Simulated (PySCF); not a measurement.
Isomers of C4H9NO, mass 87.068 u with the commonest isotopes. Method: PBE0-D3(BJ)/def2-SVP geometry optimisation, gas phase (PySCF 2.14.0). One conformer each, none proved a minimum here; rigid rotors.

Task: Order these by radius of gyration √(Σ m r²/M), smallest first.
A. `[CH3:1][CH2:2][CH2:3][C:4]([NH2:5])=[O:6]` with C1–C2–C3–C4 -176°, C2–C3–C4–N5 -171°
B. `[CH3:1][CH2:2][N:3]([CH3:4])[CH:5]=[O:6]` with C1–C2–N3–C4 80°, C2–N3–C5–O6 0°
C. `[CH3:1][CH2:2][C:3](=[O:4])[NH:5][CH3:6]` with C1–C2–C3–O4 -8°, C2–C3–N5–C6 179° (N-methylpropionamide)
D. `CC(=O)N(C)C` (N,N-dimethylacetamide)
E. `[CH2:1]1[CH2:2][O:3][CH2:4][CH2:5][NH:6]1` with N6–C1–C2–O3 -54°, C1–C2–O3–C4 58°, C2–O3–C4–C5 -58°, O3–C4–C5–N6 54°

Result: E (1.511 Å), D (1.677 Å), B (1.723 Å), C (1.833 Å), A (1.936 Å).

Task: Order these by rotational constant C, smallest first.
A. `[CH2:1]1[CH2:2][O:3][CH2:4][CH2:5][NH:6]1` with N6–C1–C2–O3 -54°, C1–C2–O3–C4 58°, C2–O3–C4–C5 -58°, O3–C4–C5–N6 54°
B. `[CH3:1][CH2:2][N:3]([CH3:4])[CH:5]=[O:6]` with C1–C2–N3–C4 80°, C2–N3–C5–O6 0° (methyl ethyl formamide)
C. `[CH3:1][CH2:2][CH2:3][C:4]([NH2:5])=[O:6]` with C1–C2–C3–C4 -176°, C2–C3–C4–N5 -171°
D. `[CH3:1][CH2:2][C:3](=[O:4])[NH:5][CH3:6]` with C1–C2–C3–O4 -8°, C2–C3–N5–C6 179° (N-methylpropionamide)
E. `[CH3:1][CH2:2][NH:3][C:4]([CH3:5])=[O:6]` with C1–C2–N3–C4 99°, C2–N3–C4–C5 -175° (N-ethylacetamide)
F. `[CH3:1][CH:2]([CH3:3])[C:4]([NH2:5])=[O:6]` with C1–C2–C4–N5 85°
G. `[CH3:1][CH2:2][CH2:3][NH:4][CH:5]=[O:6]` with C1–C2–C3–N4 -62°, C2–C3–N4–C5 -79°, C3–N4–C5–O6 -1°

Result: C (1573 MHz), D (1757 MHz), E (1873 MHz), G (1984 MHz), B (2079 MHz), F (2316 MHz), A (2708 MHz).

Task: Order these by dipole moment, largest first.
A. `[CH2:1]1[CH2:2][O:3][CH2:4][CH2:5][NH:6]1` with N6–C1–C2–O3 -54°, C1–C2–O3–C4 58°, C2–O3–C4–C5 -58°, O3–C4–C5–N6 54°
B. `[CH3:1][CH2:2][CH2:3][C:4]([NH2:5])=[O:6]` with C1–C2–C3–C4 -176°, C2–C3–C4–N5 -171°
C. `[CH3:1][CH2:2][N:3]([CH3:4])[CH:5]=[O:6]` with C1–C2–N3–C4 80°, C2–N3–C5–O6 0°

Result: C (3.75 D), B (3.61 D), A (1.26 D).

| SMILES | point group | Ia (u·Å²) | Ib (u·Å²) | Ic (u·Å²) | κ | μa (D) | μb (D) | μc (D) |
| --- | --- | --- | --- | --- | --- | --- | --- | --- |
| CCCC(N)=O | – | 57.32 | 273.87 | 321.27 | -0.92 | 0.43 | 3.58 | 0.05 |
| CCC(=O)NC | near Cs | 53.97 | 243.57 | 287.62 | -0.92 | 1.01 | 3.51 | 0.02 |
| CCCNC=O | C1 | 73.93 | 246.29 | 254.69 | -0.97 | 2.12 | 2.97 | 0.29 |
| CCNC(C)=O | C1 | 68.33 | 240.62 | 269.86 | -0.92 | 0.91 | 3.49 | 0.10 |
| CCN(C)C=O | C1 | 115.39 | 158.43 | 243.11 | -0.03 | 2.63 | 2.68 | 0.02 |
| C1COCCN1 | Cs | 102.42 | 108.68 | 186.60 | 0.74 | 0.37 | 0.00 | 1.21 |
| CC(=O)N(C)C | near Cs | 102.23 | 147.30 | 239.91 | -0.07 | 2.14 | 2.98 | 0.00 |
| CC(C)C(N)=O | C1 | 103.23 | 171.49 | 218.25 | -0.51 | 0.12 | 3.08 | 1.92 |

Cost: 8 timed runs behind this (PBE0-D3(BJ)/def2-SVP geometry optimisation; inputs of 15 atoms) needed 24 to 95 s of wall time each (median 60 s), on one thread of various Arm Neoverse and Intel Xeon processors (where recorded). Some hosts were shared with other jobs, which can slow a run.
